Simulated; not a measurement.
We consider rock-salt ZrC, described by r²SCAN (PAW).

Run with plane-wave cutoff 600 eV, 16×16×16 k mesh, Fermi–Dirac smearing 0.1 eV, finite displacements, scalar-relativistic PAW data made under PBE.

The cell has the measured lattice parameters. Conventional cell: a = 4.6920 Å, b = 4.6920 Å, c = 4.6920 Å, α = 90.00°, β = 90.00°, γ = 90.00°.

```
CELL_PARAMETERS angstrom
      0.00000     2.34600     2.34600
      2.34600     0.00000     2.34600
      2.34600     2.34600     0.00000
ATOMIC_POSITIONS crystal
  Zr 0.00000 0.00000 0.00000
  C  0.50000 0.50000 0.50000
```

Harmonic phonon frequencies (cm⁻¹; i marks an imaginary mode):

```json
[
 {"q point": "Γ", "frequencies": "0 0 0 418 418 418"},
 {"q point": "X", "frequencies": "___"},
 {"q point": "L", "frequencies": "184 184 336 528 528 682"}
]
```

### Question
Complete the blanks.

### Answer

- X, frequencies: 211 211 268 460 460 557

No imaginary mode appears at these points.

Note: the cell isn't this level's own, so it is under some stress, which shifts stiffness and frequencies.
